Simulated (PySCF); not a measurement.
Excited states between 380 and 750 nm. Vertical TDDFT excitations of isolated species (PySCF; the level stands beside each; core orbitals frozen in the response), one conformer each, no solvent. Atoms past krypton carry core potentials; spin–orbit coupling is left out.

1. `O=C[SiH2]C=O`
2. `[O+]#[C-]->[Mo](<-[SH2])(<-[C-]#[O+])(<-[C-]#[O+])(<-[C-]#[O+])<-[C-]#[O+]`
3. `Nc1ccccc1`
4. `N(C(=S)C)C`
5. `C=NCCS`
6. `FB(F)CCN[SiH3]`

Problem. For which of them does the calculation put a singlet between 380 and 750 nm?

Solution. 1.

1. (B3LYP/def2-SVPD on a PBE0-D3(BJ)/def2-SVP geometry) 420 nm (f 0.010); 377 nm (f 0.002); 299 nm (f 0.003); 255 nm (f 0.115); 196 nm (f 0.015). S1 lies in the visible range (380 to 750 nm), at 420 nm, f = 0.0099; light of that wavelength is violet, and its complementary colour is yellow-green; a Tamm–Dancoff triplet lies at 541 nm, without intensity as long as spin–orbit coupling is left out.
2. (CAM-B3LYP/def2-SVPD on a PBE0-D3(BJ)/def2-SVP geometry) 375 nm (f 0.012); 370 nm (f 0.001); 363 nm (f 0.012); 334 nm (f 0.000); 323 nm (f 0.000). No computed singlet lies in the visible range (380 to 750 nm); the lowest, at 375 nm, stands 0.05 eV above its violet end (3.26 eV); a Tamm–Dancoff triplet lies at 426 nm, without intensity as long as spin–orbit coupling is left out.
3. (CAM-B3LYP/def2-SVPD on a PBE0-D3(BJ)/def2-SVP geometry) 254 nm (f 0.038); 223 nm (f 0.067); 216 nm (f 0.081); 192 nm (f 0.001); 192 nm (f 0.004).
4. (CAM-B3LYP/def2-SVPD on a PBE0-D3(BJ)/def2-SVP geometry) 354 nm (f 0.000); 238 nm (f 0.227); 215 nm (f 0.065); 206 nm (f 0.010); 193 nm (f 0.010). No computed singlet lies in the visible range (380 to 750 nm); the lowest, at 354 nm, stands 0.24 eV above its violet end (3.26 eV); a Tamm–Dancoff triplet lies at 388 nm, without intensity as long as spin–orbit coupling is left out.
5. (CAM-B3LYP/def2-SVPD on a PBE0-D3(BJ)/def2-SVP geometry) 250 nm (f 0.002); 219 nm (f 0.002); 204 nm (f 0.036); 194 nm (f 0.013); 172 nm (f 0.027).
6. (wB97X-D/def2-SVPD on a PBE0-D3(BJ)/def2-SVP geometry) 203 nm (f 0.005); 178 nm (f 0.003); 176 nm (f 0.009); 169 nm (f 0.024); 163 nm (f 0.015).

Wall times: TDDFT B3LYP/def2-SVPD (9 atoms), 44 s; TDDFT CAM-B3LYP/def2-SVPD (4 runs, 12 to 14 atoms), 52 s to 22 min each; TDDFT wB97X-D/def2-SVPD (15 atoms), 2.4 min. They ran on one thread of AMD EPYC or Arm Neoverse N1 (where recorded). The times give a sense of scale, and aren't a controlled comparison. Some hosts were shared, so the times are rough.
